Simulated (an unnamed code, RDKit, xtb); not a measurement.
# Isomers of C4H9FO, a sample narrowed down, part 2 of 2

Which of a sample of isomers of C4H9FO is the most stable in the gas at 298.15 K, and what are its properties? The sample is small against all isomers, and the most stable one of this formula need not be in it.

xtb, the unnamed code and PySCF; isolated molecules.

### 9 The final energy

Single points at CCSD(T)/def2-SVP + MP2/def2-TZVPP - MP2/def2-SVP on the refined geometries decide the order.

c538a, CCSD(T)/def2-SVP:

input.yaml

```yaml
crystal:
  periodic: [false, false, false]
  atoms:
    - {symbol: C, position_ang: [0.398160, 1.982636, 1.332793]}
    - {symbol: C, position_ang: [-0.858959, 1.626074, 0.557080]}
    - {symbol: C, position_ang: [-0.686514, 1.753953, -0.956133]}
    - {symbol: C, position_ang: [0.290397, 0.786343, -1.587417]}
    - {symbol: F, position_ang: [-1.958134, 1.530575, -1.513648]}
    - {symbol: O, position_ang: [-1.891129, 2.489707, 0.985200]}
    - {symbol: H, position_ang: [0.734116, 3.000028, 1.076227]}
    - {symbol: H, position_ang: [0.176871, 1.962242, 2.409678]}
    - {symbol: H, position_ang: [1.215181, 1.274178, 1.132753]}
    - {symbol: H, position_ang: [-1.127743, 0.566998, 0.762813]}
    - {symbol: H, position_ang: [-2.637605, 2.343918, 0.386524]}
    - {symbol: H, position_ang: [-0.423650, 2.800374, -1.193439]}
    - {symbol: H, position_ang: [0.243884, 0.867804, -2.683252]}
    - {symbol: H, position_ang: [0.049329, -0.250889, -1.306096]}
    - {symbol: H, position_ang: [1.320354, 1.006338, -1.269899]}
basis:
  gaussian:
    orbitals: def2-SVP
correlation:
  method: ccsd_t
  frozen_orbitals: {C: 1, O: 1, F: 1, H: 0}
```

Command:

```bash
$ dft run input.yaml --threads 2 --pin off --max-ram 4350MiB --events-out events.jsonl --progress --plain --runs-dir runs
```

The log of the run (excerpt; [...] marks lines left out):

```text
Warning: RAYON_NUM_THREADS=2 ignored (pool sized by the plan → 2); use --threads N
Functional definition: HF
  name "HF"
[...]
1310 factors; integrals over basis functions are off by at most 1.5e-3 eV
[...]
mean field -9000.46351152 eV, -330.7609333152 hartree, gradient 1.9e-6 eV, S^2 0.000000; 0 other end points of the search recorded, 0 dependent functions left out
6 core orbitals not correlated: weight in the atoms' cores, before any rotation towards them, 1.000 or more for the frozen orbitals, at most 0.000 for the correlated occupied ones
reference -9000.46351152 eV, -330.7609333152 hartree; 19, 19 occupied and 104, 104 virtual orbitals, 1310 factors
second order -25.62930413 eV of doubles, -0.00000000 eV of singles
cycle   1  -26.53003686 eV  change   -9.0e-1 eV  update   1.0e-1
[...]
cycle   9  -27.26875097 eV  change    9.5e-7 eV  update   1.5e-5
perturbative correction -0.70044093 eV, -0.0257407295 hartree
Total energy: -9028.43270343 eV, -331.7887821595 hartree
```

It took 32 s on 2 threads of Arm Neoverse V2, shared host; peak memory 0.95 GiB.

### 10 c538a at MP2/def2-TZVPP

Edit input.yaml of step 9 so:

```diff
@@ -20,5 +20,5 @@
   gaussian:
-    orbitals: def2-SVP
+    orbitals: def2-TZVPP
 correlation:
-  method: ccsd_t
+  method: mp2
   frozen_orbitals: {C: 1, O: 1, F: 1, H: 0}
```

Command:

```bash
$ dft run input.yaml --threads 2 --pin off --max-ram 4350MiB --events-out events.jsonl --progress --plain --runs-dir runs
```

The log of the run:

```text
Warning: RAYON_NUM_THREADS=2 ignored (pool sized by the plan → 2); use --threads N
[... 2 set-up lines as earlier in the session ...]
  exchange = exact_x
  correlation = 0
1866 factors; integrals over basis functions are off by at most 1.2e-3 eV
mean field evaluation 1: about -9006.2771 eV, gradient 4.4e1 eV
mean field evaluation 2: about -9006.5542 eV, gradient 4.4e1 eV
mean field evaluation 4: about -9010.9996 eV, gradient 5.0e0 eV
mean field evaluation 8: about -9011.0736 eV, gradient 2.6e-1 eV
mean field -9011.07383263 eV, -331.1508554238 hartree, gradient 5.6e-6 eV, S^2 0.000000; 0 other end points of the search recorded, 0 dependent functions left out
6 core orbitals not correlated: weight in the atoms' cores, before any rotation towards them, 1.000 or more for the frozen orbitals, at most 0.000 for the correlated occupied ones
reference -9011.07383263 eV, -331.1508554238 hartree; 19, 19 occupied and 287, 287 virtual orbitals, 1866 factors
second order -32.30584788 eV of doubles, -0.00000000 eV of singles
Total energy: -9043.37968050 eV, -332.3380734355 hartree
```

Wall time 11 s (2 threads of Arm Neoverse V2, shared host); peak memory 1 GiB.

### 11 c684a at CCSD(T)/def2-SVP

input.yaml

```yaml
crystal:
  periodic: [false, false, false]
  atoms:
    - {symbol: C, position_ang: [-1.601896, -0.249980, 0.976643]}
    - {symbol: C, position_ang: [-0.081516, -0.061531, -0.864111]}
    - {symbol: C, position_ang: [-0.758577, 1.168900, -1.457508]}
    - {symbol: C, position_ang: [1.415470, -0.108772, -1.104121]}
    - {symbol: F, position_ang: [-0.647703, -1.174404, -1.507306]}
    - {symbol: O, position_ang: [-0.270048, -0.203184, 0.504657]}
    - {symbol: H, position_ang: [-2.210820, -0.961537, 0.395045]}
    - {symbol: H, position_ang: [-2.089232, 0.741734, 0.957244]}
    - {symbol: H, position_ang: [-1.555820, -0.592344, 2.019705]}
    - {symbol: H, position_ang: [-0.413960, 2.077568, -0.942337]}
    - {symbol: H, position_ang: [-1.851211, 1.097445, -1.365266]}
    - {symbol: H, position_ang: [-0.515190, 1.250405, -2.526057]}
    - {symbol: H, position_ang: [1.628882, -0.098054, -2.181918]}
    - {symbol: H, position_ang: [1.904301, 0.752630, -0.627320]}
    - {symbol: H, position_ang: [1.815842, -1.031965, -0.662896]}
basis:
  gaussian:
    orbitals: def2-SVP
total_charge: 0
correlation:
  method: ccsd_t
  frozen_orbitals: {C: 1, O: 1, F: 1, H: 0}
```

Command:

```bash
$ dft run input.yaml --threads 2 --pin off --max-ram 4350MiB --events-out events.jsonl --progress --plain --runs-dir runs
```

The log of the run (excerpt; [...] marks lines left out):

```text
Warning: RAYON_NUM_THREADS=2 ignored (pool sized by the plan → 2); use --threads N
[... 2 set-up lines as earlier in the session ...]
[...]
1312 factors; integrals over basis functions are off by at most 1.2e-3 eV
[...]
mean field -9000.48605023 eV, -330.7617615975 hartree, gradient 2.9e-6 eV, S^2 0.000000; 0 other end points of the search recorded, 0 dependent functions left out
6 core orbitals not correlated: weight in the atoms' cores, before any rotation towards them, 1.000 or more for the frozen orbitals, at most 0.000 for the correlated occupied ones
reference -9000.48605023 eV, -330.7617615975 hartree; 19, 19 occupied and 104, 104 virtual orbitals, 1312 factors
second order -25.55060684 eV of doubles, -0.00000000 eV of singles
cycle   1  -26.44529572 eV  change   -8.9e-1 eV  update   1.0e-1
[...]
cycle   9  -27.21381141 eV  change   -7.0e-6 eV  update   1.6e-5
perturbative correction -0.71019897 eV, -0.0260993306 hartree
Total energy: -9028.41006060 eV, -331.7879500511 hartree
```

Wall time 30 s (2 threads of Arm Neoverse V2, shared host); peak memory 0.96 GiB.

### 12 Free energies and the winner

Energies in kcal/mol from c538a; G adds the thermal terms to the CCSD(T)/def2-SVP + MP2/def2-TZVPP - MP2/def2-SVP energy. The columns left of the relaxed level are at the tight-binding geometries.

```
label                SMILES     spin  GFN2-xTB  HF/STO-3G  r2SCAN-D4/def2-SVP  B3LYP-D3(BJ)/def2-SVP  HF/def2-SVP  MP2/def2-SVP  CCSD(T)/def2-SVP + MP2/def2-TZVPP - MP2/def2-SVP    G  share at equilibrium     T1
c538a  C[C@@H](O)[C@@H](C)F  singlet       0.0        0.0                 0.0                    0.0          0.0           0.0                                               0.0  0.0                96.1 %  0.009
c684a            COC(C)(C)F  singlet      -4.4       -8.8                -0.4                    0.1         -0.5           1.3                                               2.5  1.9                 3.8 %  0.010
c338c          C[C@H](F)CCO  singlet       2.2        2.0                 4.5                    3.8          2.8           3.8                                               4.0  4.1                 0.1 %  0.009
c017b          CC[C@H](F)OC  singlet      -1.7       -6.6                 3.4                    3.0          1.5           4.7                                               6.0  5.7               < 0.1 %  0.010
c767a              CC(C)OCF  singlet      -1.7       -4.4                 4.3                    3.8          3.2           5.2                                               6.3  6.2               < 0.1 %  0.010
```

Lowest found: c538a, `C[C@@H](O)[C@@H](C)F`, a singlet. Bond lengths: C1–C2 1.520 Å, C2–C3 1.528 Å, C3–C4 1.513 Å, C3–F5 1.406 Å, C2–O6 1.412 Å, C1–H7 1.102 Å, C1–H8 1.100 Å, C1–H9 1.100 Å, C2–H10 1.112 Å, O6–H11 0.968 Å, C3–H12 1.105 Å, C4–H13 1.100 Å, C4–H14 1.101 Å, C4–H15 1.100 Å. Some angles: C1–C2–C3 113.1°, C1–C2–O6 107.8°, C3–C2–O6 109.4°, C2–C3–C4 115.6°, C2–C3–F5 106.1°, C4–C3–F5 108.5°, C1–C2–H10 109.2°, C3–C2–H10 106.9°, O6–C2–H10 110.5°, C2–C1–H7 110.5°.

```xyz
15

C     0.3982    1.9826    1.3328
C    -0.8590    1.6261    0.5571
C    -0.6865    1.7540   -0.9561
C     0.2904    0.7863   -1.5874
F    -1.9581    1.5306   -1.5136
O    -1.8911    2.4897    0.9852
H     0.7341    3.0000    1.0762
H     0.1769    1.9622    2.4097
H     1.2152    1.2742    1.1328
H    -1.1277    0.5670    0.7628
H    -2.6376    2.3439    0.3865
H    -0.4237    2.8004   -1.1934
H     0.2439    0.8678   -2.6833
H     0.0493   -0.2509   -1.3061
H     1.3204    1.0063   -1.2699
```

### 13 Summary of results

What follows sums up all 2 parts.

```
                                 quantity                                                                     value
                   lowest structure found                                             C[C@@H](O)[C@@H](C)F, singlet
                            next finalist                             COC(C)(C)F, singlet, 1.9 kcal/mol higher in G
share at equilibrium, among the finalists                                                                    96.1 %
                                   funnel  44 starts, 44 minima at GFN2-xTB, 18 screening runs, 6 relaxed, 5 ranked
```

**Reading.** `C[C@@H](O)[C@@H](C)F` comes out lowest. The margin, 1.9 kcal/mol, is modest. B3LYP-D3(BJ)/def2-SVP and MP2/def2-SVP already put its bonding pattern lowest among the structures in one piece; GFN2-xTB, HF/STO-3G, r2SCAN-D4/def2-SVP and HF/def2-SVP favour the singlet COC(C)(C)F. 28 minima inside the window were never screened. Lowest found is not proven lowest: the search is finite, and each finalist counts with one conformer. Only 13 drawn patterns were tried, so whole families of isomers are missing, and the result ranks this sample alone.
